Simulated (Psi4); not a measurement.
# wB97M-V/cc-pVTZ run of SiHCl (SMILES [SiH]Cl)

Aim: the vertical singlet–triplet gap of SiHCl at wB97M-V/cc-pVTZ, from 2 runs. 

The results are computed with Psi4 1.11.

5 further runs of the same task are left out: 3 that didn't finish, 2 set aside as unsound or not needed.

**1. The system as given**

SiHCl has 3 atoms, charge 0, and is taken as a singlet. SMILES: `[SiH]Cl`. The shape is that of a PBE0-D4/def2-TZVP optimisation.

Bond lengths: Si1–Cl2 2.077 Å, Si1–H3 1.529 Å. Angles: Cl2–Si1–H3 94.7°.

**2. The energy at wB97M-V/cc-pVTZ**

clhsi.xyz reads:

```xyz
3
ClHSi
Si    -0.548300     0.570970    -0.233910
Cl     1.275420     0.352820     0.736230
H     -0.727130    -0.923790    -0.502320
```

calc.py reads:

```python
import psi4

psi4.set_memory('2200 MB')
psi4.set_num_threads(1)
psi4.core.set_output_file('output.dat', False)

with open('clhsi.xyz') as f:
    atoms = ''.join(f.readlines()[2:])
molecule = psi4.geometry('0 1\n' + atoms + 'symmetry c1\nno_reorient\nno_com')

psi4.set_options({
    'basis': 'cc-pVTZ',
    'puream': True,
    'e_convergence': 1e-09,
    'd_convergence': 1e-08,
    'scf_type': 'pk',
    'dft_radial_points': 99,
    'dft_spherical_points': 590,
})

E = psi4.energy("WB97M-V")
print(f'WB97M-V energy: {E:.10f} Eh')
```

Started as:

```console
python calc.py
```

output.dat, cut to the lines that bear on the results:

```text
[...]
  Running in c1 symmetry.
[...]
  Nuclear repulsion =   68.835515998020284
[...]
  Multiplicity = 1
[...]
  Nalpha       = 16
  Nbeta        = 16
[...]
    Number of basis functions: 82
[...]
   @RKS iter   1:  -750.25559798967322   -4.27487e-01   2.79418e-03 DIIS/ADIIS
[...]
   @RKS iter  11:  -750.27272251142779   -3.63798e-12   4.03889e-09 DIIS
[...]
    Orbital Energies [Eh]
    ---------------------
    Doubly Occupied:
       1A   -101.888078     2A    -66.475919     3A     -9.647157
       4A     -7.348629     5A     -7.346611     6A     -7.344137
       7A     -5.492003     8A     -3.809553     9A     -3.805128
      10A     -3.800475    11A     -0.950257    12A     -0.617029
      13A     -0.476949    14A     -0.446499    15A     -0.436255
      16A     -0.332976
[...]
  @RKS Final Energy:  -750.27272251142779
   => Energetics <=
    Nuclear Repulsion Energy =             68.8355159980202842
    One-Electron Energy =               -1174.0083303069864087
    Two-Electron Energy =                 392.7741333533368220
    DFT Exchange-Correlation Energy =     -38.0080735313853140
    Empirical Dispersion Energy =           0.0000000000000000
    VV10 Nonlocal Energy =                  0.1340319755867256
    Total Energy =                       -750.2727225114279008
[...]
 Multipole Moments:
 ------------------------------------------------------------------------------------
     Multipole            Electronic (a.u.)      Nuclear  (a.u.)        Total (a.u.)
 ------------------------------------------------------------------------------------
 L = 1.  Multiply by 2.5417464519 to convert [e a0] to [Debye]
 Dipole X            :        -25.4758787           25.0933142           -0.3825645
 Dipole Y            :        -24.7005988           24.6944308           -0.0061680
 Dipole Z            :        -16.7234759           16.5140332           -0.2094428
 Magnitude           :                                                    0.4361880
[...]
```

Standard output:

```text
WB97M-V energy: -750.2727225114 Eh
```

It took 1.8 min on 1 thread of Intel Xeon at 2.50GHz (Skylake/Cascade Lake), shared host; peak memory 1.5 GiB.

**3. The triplet at the same level**

clhsi.in reads:

```
memory 2200 MB

molecule {
  0 3
  Si
  Cl 1 2.077189
  H 1 1.52916 2 94.70332
  symmetry c1
}

set globals {
  basis                cc-pVTZ
  reference            uks
  puream               true
  e_convergence        1e-09
  d_convergence        1e-08
  scf_type             pk
  dft_radial_points    99
  dft_spherical_points 590
  maxiter              100
}

energy("wb97m-v")
print_variables()
```

Started as:

```console
psi4 -i clhsi.in -o clhsi.out -n 1
```

clhsi.out, cut to the lines that bear on the results:

```text
[...]
  Running in c1 symmetry.
[...]
  Nuclear repulsion =   68.835528784326954
[...]
  Multiplicity = 3
[...]
  Nalpha       = 17
  Nbeta        = 15
[...]
    Number of basis functions: 82
[...]
   @UKS iter   1:  -750.18333396370735   -3.55222e-01   2.80911e-03 DIIS/ADIIS
[...]
   @UKS iter  14:  -750.20351103149937   -5.57066e-12   5.38333e-09 DIIS
[...]
   @S^2 Observed:                2.003106039E+00
[...]
    Orbital Energies [Eh]
    ---------------------
    Alpha Occupied:
       1A   -101.891864     2A    -66.479722     3A     -9.650205
       4A     -7.353261     5A     -7.348452     6A     -7.348403
       7A     -5.496699     8A     -3.813113     9A     -3.812668
      10A     -3.809233    11A     -0.953611    12A     -0.640018
      13A     -0.492924    14A     -0.452946    15A     -0.447371
      16A     -0.375497    17A     -0.264207
    Alpha Virtual:
      18A      0.049349    19A      0.103381    20A      0.205457
      21A      0.243413    22A      0.246128    23A      0.263278
      24A      0.266659    25A      0.280873    26A      0.314833
[...]
  @UKS Final Energy:  -750.20351103149937
   => Energetics <=
    Nuclear Repulsion Energy =             68.8355287843269537
    One-Electron Energy =               -1173.8704143217721594
    Two-Electron Energy =                 392.6860322704185364
    DFT Exchange-Correlation Energy =     -37.9883545160650513
    Empirical Dispersion Energy =           0.0000000000000000
    VV10 Nonlocal Energy =                  0.1336967515924359
    Total Energy =                       -750.2035110314993744
[...]
 Multipole Moments:
 ------------------------------------------------------------------------------------
     Multipole            Electronic (a.u.)      Nuclear  (a.u.)        Total (a.u.)
 ------------------------------------------------------------------------------------
 L = 1.  Multiply by 2.5417464519 to convert [e a0] to [Debye]
 Dipole X            :          1.4947904           -1.4276608            0.0671297
 Dipole Y            :         -1.5069880            2.0687757            0.5617877
 Dipole Z            :         -0.0000000            0.0000000           -0.0000000
 Magnitude           :                                                    0.5657842
[...]
```

Wall time 2.2 min (1 thread of Intel Xeon at 2.50GHz (Skylake/Cascade Lake), shared host); peak memory 1.5 GiB.

**4. What came out**

Level: wB97M-V/cc-pVTZ.

```
                                        quantity          value
                           singlet: total energy  -750.27272 Eh
                          singlet: dipole moment         1.11 D
                            singlet: HOMO energy       -9.06 eV
                            singlet: LUMO energy       -0.92 eV
                          singlet: HOMO–LUMO gap        8.14 eV
                           triplet: total energy  -750.20351 Eh
                          triplet: dipole moment         1.44 D
     triplet: HOMO energy (highest over α and β)       -7.19 eV
      triplet: LUMO energy (lowest over α and β)       -2.68 eV
                                   triplet: ⟨S²⟩          2.003
vertical energy of the triplet above the singlet       1.883 eV
```

**Reading.** At this shape the triplet lies 1.88 eV (182 kJ/mol) above the singlet.
